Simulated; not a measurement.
I need a single point in a Gaussian basis of C4H8ClO, SMILES CO[C](C)CCl. Use the Python package of the program (0.2.0). Level of theory: r2SCAN, cc-pVDZ basis, multiplicity 2.

Input file `c4h8clo.xyz`:
```text
14

C     1.99860   -0.47560    0.05990
O     0.78560   -0.35790    0.76040
C    -0.18120    0.09090   -0.15440
C    -0.72730    1.44470    0.29870
C    -1.28550   -0.95830   -0.29900
Cl   -2.30380   -0.60620   -1.71840
H     1.91810   -1.22410   -0.76090
H     2.32790    0.50940   -0.34240
H     2.78020   -0.83000    0.76280
H    -1.45080    1.83890   -0.44470
H     0.10870    2.16970    0.38720
H    -1.22800    1.35190    1.28620
H    -0.82640   -1.95800   -0.45070
H    -1.91610   -0.99530    0.61500
```

`c4h8clo_energy.py`:
```python
"""Single point of C4H8ClO in a Gaussian basis."""

from pathlib import Path
import json

import dft as az
import numpy as np
import pandas as pd

SETTINGS = {
    "basis": "cc-pVDZ",
    "functional": "r2scan",
}


def main() -> None:
    geometry = az.Crystal.molecule_from_extxyz("c4h8clo.xyz")

    model = geometry.calculation()
    model = model.basis(gaussian=SETTINGS["basis"])
    model = model.functional(SETTINGS["functional"])
    model = model.spin("collinear", total=1).forces()
    model = model.orbitals()
    out = model.run(threads=1, runs_dir="c4h8clo_runs")
    data = out.report

    for key in ("converged", "free_energy_ev", "reference_energy_ev", "n_frozen", "n_occupied", "n_virtual"):
        print(f"{key:22s} {data[key]}")

    field = data["mean_field"]
    print("<S^2> =", round(abs(field["state"]["spin_squared"]), 4), " all-electron relativity setting:", field["relativity"])
    print("passes:", field["passes"])
    if "symmetry" in field:
        print("occupied orbitals by irrep:", field["symmetry"]["occupied"])

    symbols = [site.symbol for site in geometry.cartesian_sites]
    print("forces (eV/A)")
    for symbol, f in zip(symbols, data["forces_ev_ang"]):
        print(f"  {symbol:2s} {f[0]:9.4f} {f[1]:9.4f} {f[2]:9.4f}")

    charges = data["charge_distribution"]
    table = pd.DataFrame({"atom": symbols, "mulliken": charges["mulliken_charges_e"], "lowdin": charges["lowdin_charges_e"]})
    print(table.round(3).to_string())
    print("dipole (e A):", np.round(charges["dipole_moment_e_ang"], 4) + 0.0)

    lines = Path(data["orbitals_path"]).read_text().splitlines()
    field_of = lambda key: [line.split("=")[1].strip() for line in lines if line.startswith(key)]
    orbitals = [(27.211386 * float(e), s, float(n)) for e, s, n in zip(field_of("Ene="), field_of("Spin="), field_of("Occup="))]
    homo = max(e for e, _, n in orbitals if n > 0.5)
    lumo = min(e for e, _, n in orbitals if n < 0.5)
    for e, spin, n in sorted(orbitals):
        if homo - 10 < e < lumo + 5:
            print(f"{spin:6s} {e:10.3f} eV  occupation {n:.0f}")
    with open("c4h8clo.json", "w") as handle:
        json.dump({k: data[k] for k in ("free_energy_ev", "reference_energy_ev", "n_occupied", "n_virtual")}, handle, indent=1)


if __name__ == "__main__":
    main()
```

```console
$ python c4h8clo_energy.py
converged              True
free_energy_ev         -18842.126546759857
reference_energy_ev    -18842.126546759857
n_frozen               0
n_occupied             [29, 28]
n_virtual              [99, 100]
<S^2> = 0.7546  all-electron relativity setting: none
passes: {'evaluations': 16, 'products': 16}
occupied orbitals by irrep: [{'A': 29}, {'A': 28}]
forces (eV/A)
  C     1.1671   -0.3204   -0.0663
  O    -0.3067    0.0149   -0.6387
  C    -1.9756    0.3806    2.2833
  C     0.6138    0.1553   -1.0888
  C     1.3127   -0.3540   -0.1721
  Cl   -0.4221    0.0215   -0.2656
  H     0.1003    0.2823    0.0574
  H    -0.0690   -0.2838   -0.0699
  H    -0.2738    0.0780   -0.0617
  H     0.1272   -0.0806    0.3015
  H    -0.2698   -0.1254    0.0869
  H     0.1516   -0.0869   -0.1736
  H    -0.2126    0.2291    0.0498
  H     0.0569    0.0894   -0.2422
   atom  mulliken  lowdin
0     C     0.098  -0.042
1     O    -0.306   0.217
2     C    -0.041  -0.206
3     C    -0.018  -0.015
4     C    -0.034  -0.176
5    Cl    -0.135   0.176
6     H     0.032  -0.010
7     H     0.033  -0.009
8     H     0.042  -0.002
9     H     0.058   0.012
10    H     0.046   0.018
11    H     0.054   0.022
12    H     0.082   0.005
13    H     0.089   0.010
dipole (e A): [0.2927 0.0028 0.1787]
Alpha     -14.622 eV  occupation 1
Beta      -14.189 eV  occupation 1
Alpha     -12.479 eV  occupation 1
Alpha     -12.315 eV  occupation 1
Beta      -12.296 eV  occupation 1
Beta      -11.989 eV  occupation 1
Alpha     -11.962 eV  occupation 1
Beta      -11.718 eV  occupation 1
Alpha     -11.178 eV  occupation 1
Beta      -11.099 eV  occupation 1
Alpha     -10.466 eV  occupation 1
Beta      -10.423 eV  occupation 1
Alpha     -10.365 eV  occupation 1
Beta      -10.197 eV  occupation 1
Alpha      -9.913 eV  occupation 1
Beta       -9.831 eV  occupation 1
Alpha      -9.337 eV  occupation 1
Beta       -9.251 eV  occupation 1
Alpha      -8.717 eV  occupation 1
Beta       -8.519 eV  occupation 1
Alpha      -7.478 eV  occupation 1
Beta       -7.436 eV  occupation 1
Alpha      -7.243 eV  occupation 1
Beta       -7.216 eV  occupation 1
Alpha      -6.302 eV  occupation 1
Beta       -6.235 eV  occupation 1
Alpha      -5.535 eV  occupation 1
Beta       -2.261 eV  occupation 0
Alpha       0.258 eV  occupation 0
Beta        0.327 eV  occupation 0
Alpha       1.666 eV  occupation 0
Beta        1.778 eV  occupation 0
Alpha       2.291 eV  occupation 0
Alpha       2.481 eV  occupation 0
Beta        2.500 eV  occupation 0
Beta        2.606 eV  occupation 0
```

It writes `c4h8clo.json`:
```json
{
 "free_energy_ev": -18842.126546759857,
 "reference_energy_ev": -18842.126546759857,
 "n_occupied": [
  29,
  28
 ],
 "n_virtual": [
  99,
  100
 ]
}
```

Caveats:
- These settings explore the input space; basis and method may be short of convergence.
- The geometry is a force-field or estimated start, not a minimum of this method, and the basis set is short of its limit.
- The species is open-shell (spin multiplicity 2).
- The Löwdin charges here are taken after orthogonalising the functions within each atom; they differ from plain Löwdin charges, and their signs can be unphysical.
- Levels such as HOMO and LUMO are orbital energies: with these approximate functionals they aren't the ionisation energy and electron affinity, and their gap isn't the fundamental gap.
- Timing: 9.6 s on 1 thread of Intel(R) Xeon(R) 6975P-C (Granite Rapids) (shared host), peak memory 0.4 GiB.

(Lines on the test bed's own set-up are left out of the output.)
